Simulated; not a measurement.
# Molecular dynamics of BH₃O

Input:

```yaml
crystal:
  periodic: [false, false, false]
  atoms:
    - { symbol: B, position_ang: [-0.043559, -0.068152, -0.076895] }
    - { symbol: H, position_ang: [0.135617, -0.146513, 1.109312] }
    - { symbol: O, position_ang: [0.946096, -0.369499, -0.940881] }
    - { symbol: H, position_ang: [1.760666, -0.642204, -0.511018] }
    - { symbol: H, position_ang: [-1.08732, 0.274468, -0.550418] }
basis:
  gaussian: { orbitals: def2-TZVP }
hamiltonian:
  xc: pbe0
  dispersion: d4
md:
  timestep: 1.0
  n_steps: 100
  ensemble: nve
  temperature: 50.0
  initial_velocities: maxwell_boltzmann
  seed: 341607
  masses: [{ species: H, mass: 10.0 }]
```

Run as:

```bash
$ dft run input.yaml --threads 1 --pin off --max-ram 2048MiB --backend cpu --events-out ev --progress --plain --runs-dir out
```

It starts from a relaxed structure.

Output, in part (one step line in 4, the closing report, with atoms numbered from 0):

```
md step     0: t =     0.00 fs  T =    50.0 K  F+E_penalty+E_count = -2770.86345140 eV  E_kin = 0.019389 eV  conserved = -2770.84406240 eV  (23 SCF iters)
md step     4: t =     4.00 fs  T =    28.7 K  F+E_penalty+E_count = -2770.85508302 eV  E_kin = 0.011132 eV  conserved = -2770.84395095 eV  (28 SCF iters)
md step     8: t =     8.00 fs  T =    16.3 K  F+E_penalty+E_count = -2770.85025024 eV  E_kin = 0.006334 eV  conserved = -2770.84391604 eV  (29 SCF iters)
md step    12: t =    12.00 fs  T =    31.8 K  F+E_penalty+E_count = -2770.85634651 eV  E_kin = 0.012322 eV  conserved = -2770.84402482 eV  (28 SCF iters)
md step    16: t =    16.00 fs  T =    22.7 K  F+E_penalty+E_count = -2770.85280014 eV  E_kin = 0.008813 eV  conserved = -2770.84398724 eV  (24 SCF iters)
md step    20: t =    20.00 fs  T =     7.9 K  F+E_penalty+E_count = -2770.84698716 eV  E_kin = 0.003083 eV  conserved = -2770.84390448 eV  (28 SCF iters)
md step    24: t =    24.00 fs  T =    26.2 K  F+E_penalty+E_count = -2770.85417570 eV  E_kin = 0.010167 eV  conserved = -2770.84400870 eV  (28 SCF iters)
md step    28: t =    28.00 fs  T =    28.3 K  F+E_penalty+E_count = -2770.85501093 eV  E_kin = 0.010991 eV  conserved = -2770.84401988 eV  (28 SCF iters)
md step    32: t =    32.00 fs  T =     9.9 K  F+E_penalty+E_count = -2770.84775200 eV  E_kin = 0.003851 eV  conserved = -2770.84390064 eV  (28 SCF iters)
md step    36: t =    36.00 fs  T =    27.0 K  F+E_penalty+E_count = -2770.85444381 eV  E_kin = 0.010465 eV  conserved = -2770.84397925 eV  (28 SCF iters)
md step    40: t =    40.00 fs  T =    41.6 K  F+E_penalty+E_count = -2770.86019390 eV  E_kin = 0.016144 eV  conserved = -2770.84405020 eV  (27 SCF iters)
md step    44: t =    44.00 fs  T =    19.5 K  F+E_penalty+E_count = -2770.85149880 eV  E_kin = 0.007574 eV  conserved = -2770.84392482 eV  (29 SCF iters)
md step    48: t =    48.00 fs  T =    19.8 K  F+E_penalty+E_count = -2770.85161951 eV  E_kin = 0.007679 eV  conserved = -2770.84394033 eV  (28 SCF iters)
md step    52: t =    52.00 fs  T =    36.4 K  F+E_penalty+E_count = -2770.85813746 eV  E_kin = 0.014099 eV  conserved = -2770.84403879 eV  (28 SCF iters)
md step    56: t =    56.00 fs  T =    22.1 K  F+E_penalty+E_count = -2770.85251131 eV  E_kin = 0.008560 eV  conserved = -2770.84395121 eV  (28 SCF iters)
md step    60: t =    60.00 fs  T =    18.2 K  F+E_penalty+E_count = -2770.85099089 eV  E_kin = 0.007072 eV  conserved = -2770.84391873 eV  (28 SCF iters)
md step    64: t =    64.00 fs  T =    39.4 K  F+E_penalty+E_count = -2770.85933597 eV  E_kin = 0.015295 eV  conserved = -2770.84404092 eV  (28 SCF iters)
md step    68: t =    68.00 fs  T =    28.3 K  F+E_penalty+E_count = -2770.85494865 eV  E_kin = 0.010960 eV  conserved = -2770.84398890 eV  (28 SCF iters)
md step    72: t =    72.00 fs  T =    11.3 K  F+E_penalty+E_count = -2770.84828359 eV  E_kin = 0.004387 eV  conserved = -2770.84389665 eV  (28 SCF iters)
md step    76: t =    76.00 fs  T =    31.7 K  F+E_penalty+E_count = -2770.85629268 eV  E_kin = 0.012274 eV  conserved = -2770.84401902 eV  (28 SCF iters)
md step    80: t =    80.00 fs  T =    32.1 K  F+E_penalty+E_count = -2770.85646064 eV  E_kin = 0.012443 eV  conserved = -2770.84401731 eV  (29 SCF iters)
md step    84: t =    84.00 fs  T =    10.9 K  F+E_penalty+E_count = -2770.84814277 eV  E_kin = 0.004232 eV  conserved = -2770.84391103 eV  (29 SCF iters)
md step    88: t =    88.00 fs  T =    19.7 K  F+E_penalty+E_count = -2770.85161232 eV  E_kin = 0.007639 eV  conserved = -2770.84397321 eV  (29 SCF iters)
md step    92: t =    92.00 fs  T =    28.9 K  F+E_penalty+E_count = -2770.85525009 eV  E_kin = 0.011219 eV  conserved = -2770.84403089 eV  (29 SCF iters)
md step    96: t =    96.00 fs  T =    11.9 K  F+E_penalty+E_count = -2770.84852960 eV  E_kin = 0.004609 eV  conserved = -2770.84392014 eV  (28 SCF iters)
md step   100: t =   100.00 fs  T =    21.3 K  F+E_penalty+E_count = -2770.85220813 eV  E_kin = 0.008266 eV  conserved = -2770.84394242 eV  (43 SCF iters)
Total energy: -2770.85223282 eV, -101.8269414049 hartree
Atom 0 at    -0.049946    -0.065340    -0.084467 Å, force     0.415435    -0.147113     0.602537 eV/Å
Atom 1 at     0.155526    -0.152460     1.118634 Å, force    -0.177444     0.062327    -0.436392 eV/Å
Atom 2 at     0.939353    -0.366444    -0.945789 Å, force     0.262774    -0.099798     0.064676 eV/Å
Atom 3 at     1.747742    -0.639848    -0.496272 Å, force    -0.127853     0.056692    -0.149310 eV/Å
Atom 4 at    -1.076613     0.270132    -0.558449 Å, force    -0.372913     0.127893    -0.081511 eV/Å
Dipole moment:     0.259678    -0.088217     0.169931 e Å
```

The run went to its last step. The conserved energy stayed within 0.033 meV per atom of its start (net change 0.024 meV per atom), so the integration is sound. Over the second half the temperature averaged 0.48 of the 50 K drawn at the start: a run that starts near a minimum puts about half its kinetic energy into the potential. A run of 0.1 ps of so small a system gives no equilibrium averages.

The same pairs are bonded in the first frame and the last. Pairs count as bonded within 1.25 times the sum of covalent radii (0.12 Å more for H–H).

Last frame:

```xyz
5
Properties=species:S:1:pos:R:3
B -0.050 -0.065 -0.085
H 0.155 -0.152 1.119
O 0.939 -0.366 -0.946
H 1.748 -0.640 -0.496
H -1.077 0.270 -0.558
```

Time of the run: 100 s on 1 thread of Arm Neoverse V1, with other jobs on the host, peak memory 0.1 GiB.
